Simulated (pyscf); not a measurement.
HO–GaH–AsH₂ (SMILES [OH][GaH][AsH2]) → HGa=AsH (SMILES [GaH]=[AsH]) + H₂O (SMILES O), an elimination (singlet surface; As–H, Ga–O broken, H–O formed). Optimised with ωB97X-D3(BJ)/def2-SVP in PySCF. MP2 and CC: frozen core, UHF for open shells. ΔMP2 is the change of the MP2 total energy from the triple- to the quadruple-zeta basis. Energies in eV from the reactant's lowest minimum found.

Small-basis levels: PySCF, no dispersion term, spherical d functions. 

Task: Quick HF/3-21G single points give ΔE‡ = 1.95 eV and ΔE = +2.73 eV. What does CCSD(T)/def2-TZVPP + ΔMP2(QZVPP) give, and how far is the quick result from it?

Result: CCSD(T)/def2-TZVPP + ΔMP2(QZVPP) gives ΔE‡ = 1.68 eV and ΔE = +1.58 eV. HF/3-21G lies 0.28 eV over it in the barrier and 1.14 eV over it in the reaction energy, so on this step it does not hold to within 0.13 eV. At HF/3-21G the saddle geometry lies under the separated products; as the descent ends in a bound adduct, this alone does not mean that the barrier is missing at that level. CCSD(T)/def2-TZVPP + ΔMP2(QZVPP) has limits of its own. On the product side the descent ends in an adduct with a Ga–O contact, 0.63 eV under the separated species and 0.58 eV under the saddle at ωB97X-D3(BJ)/def2-TZVP. What is counted as broken (Ga–O) persists as a longer contact in the product adduct; parting that adduct is a step of its own. HGa=AsH lies 0.53 eV over its isomer Ga–AsH₂ [singlet] (electronic energy, ωB97M-D3(BJ)). This is the saddle that the search found; another between the same sides may lie lower. The CCSD(T) − MP2 part came from the unnamed code, without density fitting, on the same reference. The frozen core leaves the outer d or s,p core shells of the metals and heavy elements correlated in the MP2 and CC values, and def2-TZVPP describes them poorly, which can shift differences by a few kcal/mol. In the def2 sets elements up to Kr have no core potential.
